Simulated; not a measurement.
Input file:

```yaml
crystal:
  periodic: [false, false, false]
  atoms:
    - {symbol: B, position_ang: [0.000000, -0.367281, 0.743567]}
    - {symbol: Be, position_ang: [0.000000, 0.357966, -1.030315]}
    - {symbol: H, position_ang: [0.000000, 0.738751, 1.236862]}
basis:
  gaussian: {orbitals: 6-31G}
correlation: {active_space: {window: {electrons: 2, orbitals: 8}, states: [{multiplicity: 1, weights: [1, 1, 1]}, {multiplicity: 3, weights: [1]}]}}
output: {forces: true}
```

```sh
$ dft run in.yaml --threads 1 --pin off --events-out ev --progress --plain --max-ram 2393MiB
```

The program prints:

```
458 factors; integrals over basis functions are off by at most 2.1e-7 eV
mean field evaluation 1: about -1079.0731 eV, gradient 7.2e0 eV
mean field evaluation 2: about -1079.0723 eV, gradient 7.2e0 eV
mean field evaluation 4: about -1079.4849 eV, gradient 8.6e-1 eV
mean field evaluation 8: about -1079.4990 eV, gradient 1.1e-3 eV
mean field evaluation 16: about -1077.0705 eV, gradient 1.4e1 eV
mean field evaluation 32: about -1077.3193 eV, gradient 1.9e1 eV
mean field -1079.49902111 eV, -39.6708573150 hartree, gradient 4.1e-6 eV, S^2 0.000000; 3 other end points of the search recorded, 0 dependent functions left out
reference -1079.49902111 eV, -39.6708573150 hartree; 5, 5 occupied and 15, 15 virtual orbitals, 458 factors
state -1081.13938564 eV, -39.7311395998 hartree
state -1079.20668649 eV, -39.6601142159 hartree
state -1078.11919335 eV, -39.6201495801 hartree
state -1080.66658595 eV, -39.7137645314 hartree
the calculation of the forces begins
Total energy: -1079.78296286 eV, -39.6812919818 hartree
Atom 0 at     0.000000    -0.367281     0.743567 Å, force    -0.000000     1.679825    -1.649591 eV/Å
Atom 1 at     0.000000     0.357966    -1.030315 Å, force     0.000000    -1.127603     0.253885 eV/Å
Atom 2 at     0.000000     0.738751     1.236862 Å, force     0.000000    -0.552222     1.395707 eV/Å
Dipole moment:     0.000589     0.106473    -0.140519 e Å
```

Natural occupations, averaged over the states: 0.9213 0.5693 0.4032 0.0988 0.0058 0.0010 0.0004 0.0003.

The total printed last is the weighted mean of the 4 states, 1.356 eV above the lowest of them, and is no single state's energy.

Forces (eV/Å):
```
B    0.000  1.680 -1.650
Be   0.000 -1.128  0.254
H    0.000 -0.552  1.396
```

Ran on 1 thread of Arm Neoverse V1, shared host: 1.4 s wall, 0.07 GiB peak host memory.
